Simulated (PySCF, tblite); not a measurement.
# C5H7N: geometry, infrared bands, NMR shifts and spin-spin couplings

Wanted: the infrared bands, NMR shifts and spin-spin couplings of C5H7N (`[H]/N=C/CC#CC`), by calculation.

The runs use tblite 0.8.0 and PySCF 2.14.0, with density-fitted response routines of our own; the level of theory stands in each step. All values are computed, except where a source is named. Atoms are numbered from 0 throughout.

## (1) Starting geometry

13 atoms, charge 0, multiplicity 1; geometry from: force field or distance geometry start.

Bonds of the start (Å): C0–C1 1.47, C1–C2 1.20, C2–C3 1.49, C3–C4 1.51, C4–N5 1.29, C0–H6 1.09, C0–H7 1.14, C0–H8 1.13, C3–H9 1.10, C3–H10 1.10, C4–H11 1.09, N5–H12 1.05.

## (2) Geometry optimisation with GFN2-xTB

Job settings and geometry (Å):

```
{"job": {"kind": "relax", "xc": "GFN2-xTB", "basis": "xTB"}, "charge": 0, "multiplicity": 1}
C      2.697400     0.248800    -0.569800
C      1.310500    -0.198700    -0.412500
C      0.180200    -0.577800    -0.243700
C     -1.228100    -1.015500    -0.066800
C     -2.066500     0.196800     0.241800
N     -1.997600     1.162000    -0.615800
H      2.972100     0.421300    -1.614400
H      2.816500     1.196600     0.048900
H      3.352900    -0.544200    -0.113700
H     -1.536400    -1.511200    -1.003700
H     -1.259900    -1.669900     0.823000
H     -2.700900     0.247200     1.124300
H     -2.544600     2.045100    -0.476600
```

On the command line:

```
OMP_NUM_THREADS=1 python probes_run.py task.json out
```

This one command runs all jobs of the session in turn.

What it wrote:

```text
step      E/eV     max force
  0    -464.80700    3.436
  1    -464.93539    2.837
  2    -465.00653    0.685
  3    -465.03470    0.427
  4    -465.04546    1.532
  5    -465.05017    1.149
  6    -465.05891    0.201
  7    -465.06146    0.135
  8    -465.06593    0.335
  9    -465.06760    0.241
 10    -465.06929    0.088
 11    -465.07040    0.126
 12    -465.07139    0.152
 13    -465.07220    0.104
 14    -465.07292    0.072
 15    -465.07339    0.060
 16    -465.07371    0.059
 17    -465.07400    0.054
 18    -465.07430    0.071
 19    -465.07459    0.073
 20    -465.07482    0.056
 21    -465.07502    0.045
 22    -465.07523    0.046
 23    -465.07544    0.044
 24    -465.07563    0.039
 25    -465.07580    0.041
 26    -465.07598    0.038
 27    -465.07619    0.046
 28    -465.07646    0.052
 29    -465.07680    0.060
 30    -465.07713    0.042
 31    -465.07738    0.035
 32    -465.07757    0.037
 33    -465.07778    0.044
 34    -465.07807    0.053
 35    -465.07841    0.056
 36    -465.07875    0.044
 37    -465.07906    0.043
 38    -465.07937    0.059
 39    -465.07969    0.065
 40    -465.08002    0.058
 41    -465.08041    0.056
 42    -465.08097    0.064
 43    -465.08190    0.083
 44    -465.08337    0.148
 45    -465.08511    0.229
 46    -465.08522    0.531
 47    -465.09038    0.273
 48    -465.09332    0.194
 49    -465.09669    0.660
 50    -465.09889    0.145
 51    -465.10107    0.123
 52    -465.10437    0.520
 53    -465.10799    0.195
 54    -465.11436    0.128
 55    -465.12012    0.493
 56    -465.12652    0.181
 57    -465.13243    0.173
 58    -465.13366    0.759
 59    -465.14416    0.292
 60    -465.14939    0.194
 61    -465.15149    0.995
 62    -465.16350    0.279
 63    -465.16689    0.191
 64    -465.17021    0.626
 65    -465.17405    0.132
 66    -465.17555    0.119
 67    -465.17832    0.127
 68    -465.17942    0.117
 69    -465.18131    0.131
 70    -465.18223    0.144
 71    -465.18309    0.129
 72    -465.18397    0.154
 73    -465.18518    0.171
 74    -465.18624    0.140
 75    -465.18686    0.085
 76    -465.18720    0.084
 77    -465.18749    0.050
 78    -465.18780    0.087
 79    -465.18814    0.054
 80    -465.18843    0.042
 81    -465.18856    0.035
 82    -465.18872    0.040
 83    -465.18895    0.059
 84    -465.18926    0.076
 85    -465.18954    0.064
 86    -465.18970    0.033
 87    -465.18979    0.025
 88    -465.18985    0.036
 89    -465.18993    0.045
 90    -465.19006    0.042
 91    -465.19013    0.036
 92    -465.19022    0.041
 93    -465.19034    0.058
 94    -465.19060    0.083
 95    -465.19105    0.104
 96    -465.19160    0.099
 97    -465.19196    0.060
 98    -465.19209    0.040
 99    -465.19208    0.075
100    -465.19216    0.018
101    -465.19217    0.010
102    -465.19218    0.002
```

Along the way: (not every step is listed)

```csv
step,energy from step 0 (eV),largest force (eV/Å)
0,0.0000,3.4359
1,-0.1284,2.8366
2,-0.1995,0.6853
3,-0.2277,0.4270
4,-0.2385,1.5324
5,-0.2432,1.1491
6,-0.2519,0.2015
7,-0.2545,0.1353
8,-0.2589,0.3348
16,-0.2667,0.0590
24,-0.2686,0.0392
32,-0.2706,0.0373
40,-0.2730,0.0583
48,-0.2863,0.1941
56,-0.3195,0.1805
64,-0.3632,0.6260
72,-0.3770,0.1538
80,-0.3814,0.0419
88,-0.3828,0.0360
96,-0.3846,0.0994
97,-0.3850,0.0598
98,-0.3851,0.0398
99,-0.3851,0.0749
100,-0.3852,0.0181
101,-0.3852,0.0097
102,-0.3852,0.0022
```

Close pairs (by a distance rule), those that changed most:

```csv
bond,before (Å),after (Å),change (Å)
C0–H7,1.138,1.090,-0.048
C4–N5,1.293,1.252,-0.041
C0–H8,1.125,1.090,-0.036
C2–C3,1.485,1.452,-0.033
N5–H12,1.048,1.018,-0.030
C0–C1,1.466,1.447,-0.019
C4–H11,1.088,1.100,+0.012
C3–H9,1.104,1.092,-0.012
```

The final coordinates are the input of the step that follows.

## (3) Infrared spectrum with GFN2-xTB

Job settings and geometry (Å):

```
{"job": {"kind": "ir", "xc": "GFN2-xTB", "basis": "xTB"}, "charge": 0, "multiplicity": 1}
C      2.812970     0.107815    -0.395542
C      1.403723    -0.217049    -0.342886
C      0.241970    -0.508889    -0.311265
C     -1.175789    -0.817664    -0.257150
C     -1.962328     0.395992     0.132777
N     -2.952305     0.747846    -0.548944
H      3.123484     0.254100    -1.429805
H      3.004686     1.023629     0.163384
H      3.400133    -0.700982     0.039119
H     -1.527663    -1.178927    -1.225765
H     -1.341304    -1.598074     0.494376
H     -1.589557     0.913374     1.029066
H     -3.442407     1.579316    -0.226341
```

What it wrote:

```text
mode    cm-1     km/mol
  1       8.2      0.24
  2      57.5      3.33
  3     131.8      7.48
  4     216.7      3.43
  5     268.8      3.66
  6     300.9      0.05
  7     405.5     19.74
  8     440.3      8.90
  9     683.0     32.55
 10     825.4     11.56
 11     925.7      4.70
 12    1008.0     33.50
 13    1015.4     21.54
 14    1028.7     12.17
 15    1029.2     12.43
 16    1115.8     12.74
 17    1193.7     27.37
 18    1221.9     23.83
 19    1278.9     31.65
 20    1367.4     34.28
 21    1391.6      2.61
 22    1417.8      7.83
 23    1457.4      4.65
 24    1458.3      4.95
 25    1744.9    162.30
 26    2420.8      1.99
 27    2826.7    134.18
 28    2921.7     21.89
 29    2982.8     18.90
 30    3001.4     26.45
 31    3002.5     26.34
 32    3010.1     30.18
 33    3337.8     26.09
```

Which atoms move in the most intense modes:

```csv
cm⁻¹,km/mol,atoms
683,32.5,"H12 31 %, H11 15 %, C4 14 %, H10 11 %"
1008,33.5,"C3 27 %, H12 23 %, C4 21 %"
1194,27.4,"H10 22 %, C2 19 %, C1 17 %, H9 16 %"
1279,31.6,"C3 34 %, H9 25 %, H10 11 %"
1367,34.3,"H11 53 %, N5 13 %, C4 13 %, H12 12 %"
1745,162.3,"C4 58 %, N5 38 %"
2827,134.2,H11 93 %
3010,30.2,"H6 43 %, H7 28 %, H8 26 %"
```

## (4) Nuclear shieldings: PBE0/pcSseg-1

Same as in step 3 but for these lines:

```diff
@@ -1,2 +1,2 @@
-{"job": {"kind": "ir", "xc": "GFN2-xTB", "basis": "xTB"}, "charge": 0, "multiplicity": 1}
+{"job": {"kind": "nmr", "xc": "PBE0", "basis": "pcSseg-1"}, "charge": 0, "multiplicity": 1}
 C      2.812970     0.107815    -0.395542
```

Level: GIAO PBE0/pcSseg-1 NMR shielding, non-relativistic, gas phase.

What it wrote:

```text
coarse grid: 10832 points
cycle   1  E = -248.9897451644  dE =  7.797e-01  |g| = 4.592e-01  |ddm| = 3.669e+00
cycle   2  E = -248.9564519493  dE =  3.329e-02  |g| = 6.165e-01  |ddm| = 1.196e+00
cycle   3  E = -249.0383440184  dE = -8.189e-02  |g| = 1.440e-01  |ddm| = 6.235e-01
cycle   4  E = -249.0429198267  dE = -4.576e-03  |g| = 3.924e-02  |ddm| = 1.552e-01
cycle   5  E = -249.0431690177  dE = -2.492e-04  |g| = 2.343e-02  |ddm| = 4.570e-02
cycle   6  E = -249.0432985818  dE = -1.296e-04  |g| = 3.270e-03  |ddm| = 1.822e-02
cycle   7  E = -249.0433011788  dE = -2.597e-06  |g| = 4.320e-04  |ddm| = 3.828e-03
final grid: 104640 points
cycle   8  E = -249.0780500521  dE = -2.647e-05  |g| = 6.703e-03  |ddm| = 3.594e-02
cycle   9  E = -249.0780497070  dE =  3.451e-07  |g| = 7.017e-03  |ddm| = 1.427e-02
cycle  10  E = -249.0780611360  dE = -1.143e-05  |g| = 1.006e-03  |ddm| = 6.706e-03
cycle  11  E = -249.0780613569  dE = -2.209e-07  |g| = 2.691e-04  |ddm| = 1.025e-03
cycle  12  E = -249.0780613701  dE = -1.317e-08  |g| = 1.044e-04  |ddm| = 2.509e-04
cycle  13  E = -249.0780613723  dE = -2.274e-09  |g| = 4.462e-05  |ddm| = 1.108e-04
cycle  14  E = -249.0780613728  dE = -4.688e-10  |g| = 9.003e-06  |ddm| = 3.740e-05
converged SCF energy = -249.0780613728

GIAO shielding tensors (ppm)
atom      isotropic    diamagn.    paramagn.     s11        s22        s33       span
  0 C      182.103     253.162     -71.058    174.959    174.981    196.370     21.411
  1 C      100.407     265.830    -165.423     14.812     21.361    265.049    250.237
  2 C      106.585     264.891    -158.306     21.090     23.467    275.198    254.108
  3 C      153.499     250.113     -96.614    138.376    147.791    174.331     35.955
  4 C       13.903     252.938    -239.034    -95.450     19.043    118.117    213.567
  5 N      -90.226     316.139    -406.365   -416.280    -79.045    224.647    640.928
  6 H       29.682      28.307       1.375     24.554     27.956     36.534     11.980
  7 H       29.739      30.164      -0.425     24.614     28.121     36.482     11.868
  8 H       29.693      28.093       1.600     24.623     27.913     36.543     11.920
  9 H       28.532      29.847      -1.314     24.476     27.719     33.402      8.926
 10 H       28.466      29.144      -0.678     24.207     27.735     33.456      9.249
 11 H       23.486      31.485      -7.999     21.289     23.502     25.667      4.378
 12 H       20.891      29.702      -8.812     13.068     24.499     25.106     12.038
```

It took 19 s on 1 thread of Arm Neoverse V1, shared host; peak memory 0.63 GiB.

Shifts follow as δ = σ(reference) − σ, with reference shieldings (ppm) from runs at the same level and on the same kind of geometry: 1H TMS 31.72, 13C TMS 186.9, 15N NH3 267.7. The references are single molecules in the gas phase, so shifts against H2O, NH3, PH3, H3PO4 or CFCl3 are not on the usual liquid scales and can be off by tens of ppm. Atoms listed in one row are averaged.

```csv
atoms,environment,σ (ppm),δ (ppm)
C4,"carbon bonded to C, N, H",13.9,173.0
C1,carbon bonded to 2 C,100.4,86.5
C2,carbon bonded to 2 C,106.6,80.3
C3,"carbon bonded to 2 C, 2 H",153.5,33.4
C0,"carbon bonded to C, 3 H",182.1,4.8
H12,hydrogen on a nitrogen bonded to C,20.89,10.83
H11,"hydrogen on a carbon bonded to C, N",23.49,8.23
"H9, H10",hydrogen on a carbon bonded to 2 C,28.50,3.22
"H6, H7, H8",hydrogen on a carbon bonded to C,29.70,2.01
N5,"nitrogen bonded to C, H",-90.2,358.0
```

The run also stored atomic charges by several schemes (e):

```csv
atoms,Mulliken,IAO,Hirshfeld,ESP fit
C0,-0.19,-0.44,-0.10,-0.52
C1,-0.25,-0.05,-0.06,0.05
C2,-0.11,-0.08,-0.07,-0.21
C3,-0.16,-0.29,-0.06,-0.14
C4,0.02,0.07,0.06,0.41
N5,-0.34,-0.43,-0.23,-0.74
```

Mayer bond orders: C0–C1 1.22, C1–C2 2.60, C2–C3 1.09, C3–C4 0.99, C4–N5 2.05.

Orbitals, density, ELF and potential are computed afterwards from the orbital file.

Frontier orbitals at PBE0/pcSseg-1, with the share of their density that lies nearest to each atom:

```csv
orbital,energy (eV),lies on
HOMO,-7.20,"C1, C2 about 24 % each; N5 24 %"
LUMO,-0.04,C4 36 %; N5 33 %; H11 9 %
```

ELF in a plane through or near 6 of the atoms.

Ten even steps from '0' (0.00) to '9' (1.00):
```
0000000000000000000000000000
0000000000000000000000000000
0000000000000000000000000000
0000000000000000000000000000
0000016850000000000002300000
0000079993000000110027940000
0000089994001100353038960000
0000069993145400576337840000
0000037666567610442665410000
0000267238458741536686300000
0001699868227276795676410000
0001899846586385176234300000
0000699513687584353001000000
0000054001566535773000000000
0000000000233104652000000000
0000000000010001220000000000
0000000000000000000000000000
0000000000000000000000000000
0000000000000000000000000000
0000000000000000000000000000
```
The map spans 12.2 Å across and 8.3 Å up, centred on the molecule. Atoms in the plane (x, y in Å): C0 (-2.8, 0.3), C1 (-1.4, -0.1), C2 (-0.3, -0.5), C3 (1.1, -0.9), C4 (2.0, 0.3), H7 (-2.9, 1.3).

log10 of the density (e/Å³) in the same plane.

Ten even steps from ' ' (-4.0) to '@' (1.7):
```
                                                        
                                                        
                                                        
          ..::::::....          ................        
        ..----------::........::::::::--------::..      
      ..::==++++++==--::::::::----============--::      
      ::--++******++==----------==++++++++++++==::..    
    ..::--++**##**++++++========++**********++==::..    
    ..::==++**####********++++++**########**++==::..    
    ..--==**##%%##########****++**##@@####**++--::..    
    ..--==**########%%########**######****++==--::      
    ..--==**********######%%####%%##**++++====--..      
    ..::--++++++++++********####%%##**====----::        
      ..::--====--====++++++****##**++==--::::          
        ..::::::::----========++**++==--::..            
          ........::::--------========--::..            
                  ....::::::::------::::..              
                          ....::::::....                
                                                        
                                                        
```
The map spans 12.2 Å across and 8.3 Å up, centred on the molecule. Atoms in the plane (x, y in Å): C0 (-2.8, 0.3), C1 (-1.4, -0.1), C2 (-0.3, -0.5), C3 (1.1, -0.9), C4 (2.0, 0.3), H7 (-2.9, 1.3).

On the surface of density 0.002 e/bohr³ the electrostatic potential runs from -1.82 V near N5 to 1.29 V near H12.

(Continued in part 2 of 2.)
